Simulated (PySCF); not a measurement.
A molecule has these computed properties:

```
Quantity                                                                                             Result
-----------------------------------------------------------------------------------------------  ----------
orbital gap (r2SCAN/def2-TZVPD, PySCF; gas phase, geometry r2SCAN-D4/def2-TZVPD)                    6.15 eV
highest occupied level (B3LYP/def2-TZVPD, PySCF; gas phase, geometry r2SCAN-D4/def2-TZVPD)         -8.14 eV
dipole moment (B3LYP/def2-TZVPD, PySCF; gas phase, geometry r2SCAN-D4/def2-TZVPD)                    1.51 D
highest occupied level (r2SCAN/def2-TZVPD, PySCF; gas phase, geometry r2SCAN-D4/def2-TZVPD)        -7.28 eV
mean static polarisability (B3LYP/def2-TZVPD, PySCF; gas phase, geometry r2SCAN-D4/def2-TZVPD)   27.2 bohr³
dipole moment (r2SCAN/def2-TZVPD, PySCF; gas phase, geometry r2SCAN-D4/def2-TZVPD)                   1.38 D
mean static polarisability (r2SCAN/def2-TZVPD, PySCF; gas phase, geometry r2SCAN-D4/def2-TZVPD)  27.6 bohr³
orbital gap (B3LYP/def2-TZVPD, PySCF; gas phase, geometry r2SCAN-D4/def2-TZVPD)                     6.85 eV
```

Task: To which candidate do these values belong?
A) HFMg (SMILES [F][MgH])
B) ClMg (SMILES [Mg][Cl], multiplicity 2)
C) MgO (SMILES [O]=[Mg])
D) F3N (SMILES FN(F)F)

Result: A, HFMg (SMILES [F][MgH]). The others differ: MgO (SMILES [O]=[Mg]) has dipole moment 7.47 D (B3LYP/def2-TZVPD, PySCF) and orbital gap 2.09 eV (B3LYP/def2-TZVPD, PySCF); F3N (SMILES FN(F)F) has dipole moment 0.19 D (r2SCAN/def2-TZVPD, PySCF; gas phase, geometry B3LYP-D3(BJ)/def2-TZVP) and mean static polarisability 19.1 bohr³ (r2SCAN/def2-TZVPD, PySCF; gas phase, geometry B3LYP-D3(BJ)/def2-TZVP); ClMg (SMILES [Mg][Cl], multiplicity 2) has dipole moment 3.58 D (B3LYP/def2-TZVPD, PySCF; gas phase, geometry B3LYP-D3(BJ)/def2-TZVPD) and mean static polarisability 63.6 bohr³ (B3LYP/def2-TZVPD, PySCF; gas phase, geometry B3LYP-D3(BJ)/def2-TZVPD).
